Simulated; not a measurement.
Job for the program: R-wB97M-V/def2-TZVPPD on CH4S (SMILES CS) with ghost functions, monomers drawn apart or pushed together. Files ending in .json are basis or fitting sets from the Basis Set Exchange.

Input:
```yaml
crystal:
  periodic: [false, false, false]
  atoms:
    - {symbol: C, position_ang: [0.21546711, 1.21237106, 2.59810711]}
    - {symbol: S, position_ang: [0.61283932, -0.49515423, 2.09025473]}
    - {symbol: H, position_ang: [-0.15170030, 1.23329332, 3.62102429]}
    - {symbol: H, position_ang: [1.14989908, 1.76698882, 2.54102306]}
    - {symbol: H, position_ang: [-0.50412398, 1.65921569, 1.91711901]}
    - {symbol: H, position_ang: [-0.63421305, -0.99054545, 2.15742297]}
basis:
  gaussian:
    orbitals: def2-TZVPPD.json
    ghost_atoms:
      - {symbol: F, position_ang: [0.31125763, 0.51762906, -0.58608291]}
      - {symbol: H, position_ang: [0.47660562, 0.05954985, 0.22383835]}
hamiltonian:
  xc: {name: wB97M-V}
scf: {lower_state_search: off}
```

It printed:

```
WARN dft: RAYON_NUM_THREADS=1 ignored (pool sized by the plan → 1); use --threads N
Functional definition: wB97M-V
these checks for a lower state are left out or cut short: stability, starts, cluster_reference, orbital_swaps, neighbouring_geometries, increment
integrals: 0.15 GiB planned
972 factors; their error is unknown
integrals: 0.19 GiB planned
286 factors; integrals over basis functions are off by at most 3.3e-5 eV
mean field: 1.23 GiB planned
mean field evaluation 1: about -11935.3264 eV, gradient 2.7e1 eV
mean field evaluation 2: about -11936.0730 eV, gradient 2.0e1 eV
mean field evaluation 4: about -11936.9500 eV, gradient 5.5e-1 eV
mean field evaluation 8: about -11936.9547 eV, gradient 3.9e-1 eV
mean field evaluation 16: about -11936.9549 eV, gradient 2.1e-5 eV
mean field -11936.95490657 eV, -438.6750016579 hartree, gradient 6.7e-6 eV, S^2 0.000000; 0 other end points of the search recorded, 0 dependent functions left out
reference -11936.95497671 eV, -438.6750042355 hartree; 13, 13 occupied and 200, 200 virtual orbitals, 972 factors
Total energy: -11936.95497671 eV, -438.6750042355 hartree
Checks for a lower state left out: stability, starts, cluster_reference, orbital_swaps, neighbouring_geometries, increment
```

Self-consistency was reached.

Cost: roughly 8 core-seconds.
